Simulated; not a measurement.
A calculation on chalcopyrite ZnSnAs₂ returned lattice constant a 5.885 Å, lattice parameter c 11.789 Å, cohesive energy 2.72 eV/atom.

Question: Which level of theory produced these numbers?
A) PBEsol
B) HSE06
C) PBE
D) LDA

Answer: B, HSE06

The others give: PBE 5.937 Å, 11.926 Å, 2.74 eV/atom; LDA 5.780 Å, 11.621 Å, 3.60 eV/atom; PBEsol 5.838 Å, 11.740 Å, 3.14 eV/atom.

Unless a cell is named, each level is at its own relaxed cell (HSE06 25.52, LDA 24.26, PBE 26.26, PBEsol 25.01 Å³/atom).

Caveats: the gap of the solid is closed in this run (LDA, PBEsol). The program's density-functional and Hartree–Fock values are scalar-relativistic unless marked +SOC, with PAW data made under PBE.
